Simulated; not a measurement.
# Pyrite PtSb₂: smallest direct gap on the k points sampled by level of theory

No measured gap is used here.

| level (code) | value (eV) | cell (Å³/atom) |
|---|---|---|
| r²SCAN | 0.22 | 22.26 |
| r²SCAN+rVV10 | 0.21 | 22.66 |
| HSE06 | 0.43 | 22.26 |
| HSE06+SOC | 0.49 | 22.28 |
| r²SCAN0 | ___ | 22.26 |

Problem. What belongs in the gaps?

Solution. 
- r²SCAN0, value (eV): 1.09

Computed values are for a static lattice. Levels without +SOC have no spin–orbit coupling; where heavier elements are present it shifts gaps, mostly down, and can invert bands.  Values are at the measured cell (atoms relaxed with PBEsol); r²SCAN+rVV10 at the level's own relaxed cell, and HSE06+SOC at another published cell with its atoms left at the published positions, so its difference from HSE06 isn't due to spin–orbit coupling alone. Cutoffs differ between the levels, and so do the k meshes (4×4×4 for the hybrids, 6×6×6 for r²SCAN, 10×10×10 for r²SCAN+rVV10), which shifts the smallest direct gap that is sampled. The program's density-functional and Hartree–Fock values are scalar-relativistic unless marked +SOC, with PAW data made under PBE.
